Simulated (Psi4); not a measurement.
# BHLYP/aug-cc-pVDZ run of C4H2 (1,3-butadiyne)

Aim: the energy change on altering one bond length of C4H2 (1,3-butadiyne) at BHLYP/aug-cc-pVDZ, from 2 runs. 

The calculation is run with Psi4 1.11.

## (1) The molecule

The species is C4H2 (6 atoms), meant as a singlet with charge 0. As SMILES, `C#CC#C`. The coordinates come from a PBE0-D4/def2-TZVP relaxation.

Bond lengths: C1–C2 1.205 Å, C2–C3 1.364 Å, C3–C4 1.205 Å, C1–H5 1.064 Å, C4–H6 1.064 Å. Angles: C1–C2–C3 180.0°, C2–C3–C4 180.0°, C2–C1–H5 180.0°, C3–C4–H6 180.0°.

## (2) A single-point energy at BHLYP/aug-cc-pVDZ

Contents of input.dat:

```
memory 2200 MB

molecule molecule1 {
  0 1
  C      1.419140    -1.102190     0.574700
  C      0.512970    -0.398530     0.207720
  C     -0.513080     0.398350    -0.207780
  C     -1.419150     1.102170    -0.574710
  H      2.219890    -1.723930     0.898960
  H     -2.219770     1.724120    -0.898890
  symmetry c1
  no_reorient
  no_com
}

set basis aug-cc-pVDZ
set puream true
set e_convergence 1e-09
set d_convergence 1e-08
set scf_type pk
set dft_radial_points 99
set dft_spherical_points 590

e_tot = energy("bhhlyp")
print_variables()
```

Run with:

```
psi4 -i input.dat -o output.dat -n 1
```

output.dat:

```text
[...]
  Running in c1 symmetry.
[...]
  Nuclear repulsion =   77.394978153830465
[...]
  Multiplicity = 1
[...]
  Nalpha       = 13
  Nbeta        = 13
[...]
    Number of basis functions: 110
[...]
   @RKS iter   1:  -153.23636731320218   -8.84642e-01   4.60926e-03 DIIS/ADIIS
[...]
   @RKS iter   9:  -153.39829009607215   -4.26326e-12   8.68210e-09 DIIS
[...]
    Orbital Energies [Eh]
    ---------------------
    Doubly Occupied:
       1A    -10.634090     2A    -10.633263     3A    -10.624297
       4A    -10.624293     5A     -0.929933     6A     -0.867510
       7A     -0.730275     8A     -0.624259     9A     -0.600187
      10A     -0.422834    11A     -0.422834    12A     -0.317318
      13A     -0.317318
[...]
  @RKS Final Energy:  -153.39829009607215
   => Energetics <=
    Nuclear Repulsion Energy =             77.3949781538304649
    One-Electron Energy =                -357.7681091792416055
    Two-Electron Energy =                 138.5246760817420011
    DFT Exchange-Correlation Energy =     -11.5498351524030429
    Empirical Dispersion Energy =           0.0000000000000000
    VV10 Nonlocal Energy =                  0.0000000000000000
    Total Energy =                       -153.3982900960721452
[...]
 Multipole Moments:
 ------------------------------------------------------------------------------------
     Multipole            Electronic (a.u.)      Nuclear  (a.u.)        Total (a.u.)
 ------------------------------------------------------------------------------------
 L = 1.  Multiply by 2.5417464519 to convert [e a0] to [Debye]
 Dipole X            :          0.0011959           -0.0011338            0.0000620
 Dipole Y            :          0.0020018           -0.0019086            0.0000932
 Dipole Z            :          0.0006983           -0.0006614            0.0000369
 Magnitude           :                                                    0.0001179
[...]
```

Wall time 12 s (1 thread of Intel Xeon 6975P-C (Granite Rapids), shared host); peak memory 0.85 GiB.

## (3) The distorted shape, same level

Contents of job.json:

```json
{
 "schema_name": "qcschema_input",
 "schema_version": 1,
 "molecule": {
  "schema_name": "qcschema_molecule",
  "schema_version": 2,
  "symbols": ["C", "C", "C", "C", "H", "H"],
  "geometry": [3.26351166, -2.53463485, 1.32159697, 1.55109854, -1.20491016, 0.62810528, -0.96958068, 0.7527724, -0.39264729, -2.68180483, 2.08279944, -1.0860445, 4.77670986, -3.70955317, 1.93435957, -4.19475736, 3.25811461, -1.69865592],
  "molecular_charge": 0,
  "molecular_multiplicity": 1,
  "fix_symmetry": "c1",
  "fix_com": true,
  "fix_orientation": true
 },
 "driver": "energy",
 "model": {
  "method": "bhhlyp",
  "basis": "aug-cc-pVDZ"
 },
 "keywords": {
  "reference": "rks",
  "puream": true,
  "e_convergence": 1e-09,
  "d_convergence": 1e-08,
  "scf_type": "pk",
  "dft_radial_points": 99,
  "dft_spherical_points": 590,
  "scf_properties": ["QUADRUPOLE", "DIPOLE", "LOWDIN_CHARGES"]
 }
}
```

Run with:

```
psi4 --qcschema job.json -n 1 --memory 2200MB
```

stdout:

```text
[...]
  Running in c1 symmetry.
[...]
  Nuclear repulsion =   71.353988623639992
[...]
  Multiplicity = 1
[...]
  Nalpha       = 13
  Nbeta        = 13
[...]
    Number of basis functions: 110
[...]
   @RKS iter   1:  -153.15999209137553   -1.15735e+00   4.89174e-03 DIIS/ADIIS
[...]
   @RKS iter  10:  -153.32239936689916   -1.36424e-12   1.26264e-09 DIIS
[...]
    Orbital Energies [Eh]
    ---------------------
    Doubly Occupied:
       1A    -10.669837     2A    -10.669704     3A    -10.630128
       4A    -10.630117     5A     -0.900295     6A     -0.878163
       7A     -0.662526     8A     -0.630280     9A     -0.560304
      10A     -0.392090    11A     -0.392090    12A     -0.343662
      13A     -0.343662
[...]
  @RKS Final Energy:  -153.32239936689916
   => Energetics <=
    Nuclear Repulsion Energy =             71.3539886236399923
    One-Electron Energy =                -345.6844950698316552
    Two-Electron Energy =                 132.4735788636847644
    DFT Exchange-Correlation Energy =     -11.4654717843922800
    Empirical Dispersion Energy =           0.0000000000000000
    VV10 Nonlocal Energy =                  0.0000000000000000
    Total Energy =                       -153.3223993668991625
[...]
 Multipole Moments:
 ------------------------------------------------------------------------------------
     Multipole            Electronic (a.u.)      Nuclear  (a.u.)        Total (a.u.)
 ------------------------------------------------------------------------------------
 L = 1.  Multiply by 2.5417464519 to convert [e a0] to [Debye]
 Dipole X            :         -7.5612384            7.5613006            0.0000623
 Dipole Y            :          5.8753758           -5.8752776            0.0000982
 Dipole Z            :         -3.0617293            3.0617664            0.0000371
 Magnitude           :                                                    0.0001221
 L = 2.  Multiply by 1.3450342976 to convert [e a0^2] to [Debye ang]
 Quadrupole XX       :       -180.1071147          167.5444197          -12.5626950
 Quadrupole XY       :        125.1675319         -130.1241391           -4.9566072
[...]
```

The result, in JSON:

```text
{
 "driver": "energy",
 "model": {
  "method": "bhhlyp",
  "basis": "aug-cc-pVDZ"
 },
 "success": true,
 "return_result": -153.32239936689916,
 "properties": {
  "calcinfo_nbasis": 110,
  "calcinfo_nmo": 110,
  "calcinfo_nalpha": 13,
  "calcinfo_nbeta": 13,
  "calcinfo_natom": 6,
  "nuclear_repulsion_energy": 71.35398862363999,
  "return_energy": -153.32239936689916,
  "scf_one_electron_energy": -345.68449506983166,
  "scf_two_electron_energy": 132.47357886368476,
  "scf_xc_energy": -11.46547178439228,
  "scf_dipole_moment": [6.22574849860058e-05, 9.822804621517633e-05, 3.712489570295574e-05],
  "scf_total_energy": -153.32239936689916,
  "scf_iterations": 10
 }
}
```

Run time: 12 s. Hardware: 1 thread of Intel Xeon 6975P-C (Granite Rapids), shared host; peak memory 0.84 GiB.

## (4) Results

Level: BHLYP/aug-cc-pVDZ.

| quantity | value |
| --- | --- |
| first shape: total energy | -153.39829 Eh |
| first shape: dipole moment | 0.00 D |
| first shape: HOMO energy | -8.63 eV |
| first shape: LUMO energy | 0.08 eV |
| first shape: HOMO–LUMO gap | 8.71 eV |
| distorted shape: total energy | -153.32240 Eh |
| distorted shape: dipole moment | 0.00 D |
| distorted shape: HOMO energy | -9.35 eV |
| distorted shape: LUMO energy | 0.35 eV |
| distorted shape: HOMO–LUMO gap | 9.70 eV |
| energy change with the C2–C3 bond stretched from 1.364 to 1.773 Å | 2.065 eV |

With the C2–C3 bond stretched from 1.364 to 1.773 Å the energy rises by 2.07 eV (48 kcal/mol). The first shape isn't relaxed at this level, so the change isn't measured from a minimum.
